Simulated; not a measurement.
Computed with an electronic-structure code on PBE0-D4/def2-TZVP structures; ΔE is electronic, products minus reactants. CCSD(T)/CBS is the MP2 limit (def2-TZVPP, def2-QZVPP) plus CCSD(T) − MP2 in def2-TZVPP, frozen cores. This one scheme is used for every species. DFT in def2-TZVPP. One conformer a species, not always the lowest.

Consider the substitution at a C–N bond: `CC(N)(N)F` + H₂S → `CC(N)(F)S` + NH₃.

`CC(N)(N)F`:

Cartesian coordinates in Å:
```
C 0.869 -0.026 0.913
C -0.114 0.242 -0.212
N 0.169 -0.563 -1.338
N -1.503 0.073 0.102
F 0.024 1.618 -0.505
H 0.650 0.633 1.754
H 1.894 0.166 0.587
H 0.791 -1.064 1.238
H -0.458 -0.329 -2.097
H 1.128 -0.462 -1.639
H -1.752 0.616 0.919
H -1.699 -0.903 0.279
```

H₂S:

Cartesian coordinates in Å:
```
S 0.256 -0.541 -0.158
H -0.435 0.391 -0.830
H 0.179 0.150 0.988
```

`CC(N)(F)S`:

Cartesian coordinates in Å:
```
C 0.465 0.711 0.847
C -0.025 -0.161 -0.282
N -0.798 -1.239 0.187
F 1.120 -0.598 -0.976
S -1.079 0.727 -1.479
H 1.089 0.118 1.522
H -0.381 1.119 1.398
H 1.066 1.530 0.454
H -1.056 -1.872 -0.558
H -0.333 -1.740 0.931
H -0.068 1.405 -2.045
```

NH₃:

Z-matrix (Å, degrees):
```
N
H 1 1.013
H 1 1.013 2 107.1
H 1 1.013 2 107.1 3 -114.5
```

```json
{"level": "LDA (SPW92)", "ΔE (kJ/mol)": "13.7", "difference from CCSD(T)/CBS": "3.7"}
{"level": "B97M-V", "ΔE (kJ/mol)": "12.7", "difference from CCSD(T)/CBS": "2.7"}
{"level": "r2SCAN0-D4", "ΔE (kJ/mol)": "14.0", "difference from CCSD(T)/CBS": "4.0"}
{"level": "BHLYP-D4", "ΔE (kJ/mol)": "15.7", "difference from CCSD(T)/CBS": "5.7"}
{"level": "PBE", "ΔE (kJ/mol)": "7.8", "difference from CCSD(T)/CBS": "-2.2"}
{"level": "CCSD/def2-TZVPP", "ΔE (kJ/mol)": "17.9", "difference from CCSD(T)/CBS": "7.9"}
{"level": "CCSD(T)/def2-TZVPP", "ΔE (kJ/mol)": "14.8", "difference from CCSD(T)/CBS": "4.8"}
{"level": "SCS-MP2/def2-QZVPP", "ΔE (kJ/mol)": "9.5", "difference from CCSD(T)/CBS": "-0.5"}
{"level": "MP2/CBS(def2)", "ΔE (kJ/mol)": "4.5", "difference from CCSD(T)/CBS": "-5.5"}
{"level": "CCSD/CBS(def2)", "ΔE (kJ/mol)": "13.2", "difference from CCSD(T)/CBS": "3.2"}
{"level": "CCSD(T)/CBS", "ΔE (kJ/mol)": "10.0", "difference from CCSD(T)/CBS": "0"}
```

Largest T1 diagnostic among the species: 0.011.

In def2-TZVPP, CCSD(T) changes the Hartree–Fock value by −12.7 kJ/mol (the triples alone add −3.2 kJ/mol) and MP2 changes it by −18.3 kJ/mol. From PBE to PBE0 (25 % exact exchange), in def2-TZVPP and without D4, ΔE moves by +5.1 kJ/mol.

CCSD(T)/CBS has its own doubt, a few kJ/mol and more with outer-core shells, so smaller differences from it don't rank the levels.

Wall times of runs on species here (3 to 12 atoms): PBE0-D4/def2-TZVPP single point (4 runs), 0.25 to 2.8 s each on 2 to 4 threads; BHLYP-D4/def2-TZVPP single point (4 runs), 0.97 to 75 s each on 2 to 4 threads; B97M-V/def2-TZVPP single point (4 runs), 0.55 to 9 s each on 2 to 4 threads; PBE0-D4/def2-TZVP relaxation (4 runs), 0.6 to 22 s each on 2 to 4 threads; MP2/def2-QZVPP single point (2 runs), 17 to 24 s each on 4 threads; PBE0-D4/def2-TZVP vibrational analysis (4 runs), 2.9 s to 2.3 min each on 2 to 4 threads. They ran on various AMD EPYC and Arm Neoverse processors (where recorded). Some hosts were shared, so the times are rough. The program was a development build.
